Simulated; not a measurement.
# H4OSi2: composite energy at a relaxed geometry

Program: an electronic-structure code, driven from Python. The levels of theory stand in the script. These are calculated values, not measurements.

## (1) The system

Bond lengths: O1–Si2 1.596 Å, O1–Si3 1.503 Å, Si2–H4 1.528 Å, Si2–H5 1.489 Å, Si3–H6 1.507 Å, Si3–H7 1.527 Å. Angles: O1–Si2–H4 108.3°, O1–Si2–H5 113.3°, H4–Si2–H5 107.2°, Si2–O1–Si3 128.7°, O1–Si3–H6 114.9°, O1–Si3–H7 111.1°, H6–Si3–H7 107.4°.

Input file h4osi2.xyz:

```xyz
7

O    -0.79480   -0.37280    0.60270
Si   -1.08550   -0.25560   -0.96210
Si    0.44390    0.01490    1.36000
H    -0.10140   -1.16080   -1.70250
H    -0.90090    1.12310   -1.49340
H     0.87280    1.44930    1.18380
H     1.62710   -0.86610    0.96590
```

## (2) Script

Input file composite.py:

```python
'''Relax H4OSi2 cheaply, then refine its energy.'''

import itertools

import dft
from ase.data import atomic_numbers, covalent_radii
import numpy as np

molecule = dft.Crystal.molecule_from_extxyz('h4osi2.xyz')

calculation = (
    molecule.calculation()
    .basis(gaussian='def2-SVP')
    .functional('pbe0')
)
symbols = [site.symbol for site in molecule.cartesian_sites]
start = np.array([site.position_ang for site in molecule.cartesian_sites], dtype=float)
data = calculation.relax(force_tolerance=0.01).run().report
end = np.array(data['positions_ang'])
# pairs closer than 1.2 times the sum of covalent radii, before or after
radius = [covalent_radii[atomic_numbers[s]] for s in symbols]
span = lambda where, i, j: np.linalg.norm(where[i] - where[j])
bonded = [(i, j) for i, j in itertools.combinations(range(len(symbols)), 2) if min(span(start, i, j), span(end, i, j)) < 1.2 * (radius[i] + radius[j])]
print('pair        before    after (A)')
for i, j in bonded:
    print(f'{symbols[i]}{i}-{symbols[j]}{j}'.ljust(10), f'{span(start, i, j):8.4f} {span(end, i, j):8.4f}')
for first, second in list(itertools.combinations(bonded, 2)):
    shared = set(first) & set(second)
    if shared and symbols[(j := shared.pop())] != 'H':
        i, k = sorted((set(first) | set(second)) - {j})
        u, v = end[i] - end[j], end[k] - end[j]
        angle = np.degrees(np.arccos(np.clip(u @ v / np.linalg.norm(u) / np.linalg.norm(v), -1, 1)))
        print(f'final angle {symbols[i]}{i}-{symbols[j]}{j}-{symbols[k]}{k}: {angle:.2f} deg')

minimum = dft.Crystal.molecule()
for symbol, place in zip(symbols, end):
    minimum = minimum.atom(symbol, place.tolist())
at_minimum = minimum.calculation()
# MP2 carried to the larger basis, plus the small-basis difference CCSD(T) - MP2
level = lambda method, basis: at_minimum.basis(gaussian=basis).correlation(method).run().report
small, large, cluster = level('mp2', 'cc-pVDZ'), level('mp2', 'cc-pVTZ'), level('ccsd_t', 'cc-pVDZ')
corr = lambda each: (each['free_energy_ev'] - each['reference_energy_ev']) / 27.211386246
mp2_limit = (27 * corr(large) - 8 * corr(small)) / 19
pieces = {'HF / cc-pVTZ': large['reference_energy_ev'] / 27.211386246, 'MP2 correlation, DZ-TZ limit': mp2_limit, 'CCSD(T) - MP2 / cc-pVDZ': corr(cluster) - corr(small)}
for name, value in pieces.items():
    print(f'{name:32s} {value:14.6f} Ha')
print(f'{"sum":32s} {sum(pieces.values()):14.6f} Ha')
print('T1 diagnostic', round(cluster['correlation']['coupled_cluster']['t1_diagnostic'], 4))
```

## (3) The input behind the calls

The engine receives this input (first run):

```yaml
crystal:
  periodic: [false, false, false]
  atoms:
    - { symbol: O, position_ang: [-0.7948, -0.3728, 0.6027] }
    - { symbol: Si, position_ang: [-1.0855, -0.2556, -0.9621] }
    - { symbol: Si, position_ang: [0.4439, 0.0149, 1.36] }
    - { symbol: H, position_ang: [-0.1014, -1.1608, -1.7025] }
    - { symbol: H, position_ang: [-0.9009, 1.1231, -1.4934] }
    - { symbol: H, position_ang: [0.8728, 1.4493, 1.1838] }
    - { symbol: H, position_ang: [1.6271, -0.8661, 0.9659] }
basis:
  gaussian:
    orbitals: def2-SVP
hamiltonian:
  xc: pbe0
relax:
  f_tol: 0.01
```

## (4) The run

Command:

```
$ python composite.py
```

**Question.** How long does this script take on 1 thread of Arm Neoverse V1, shared host, and how much memory does it need?

About 68 s, with a peak of 0.33 GiB.
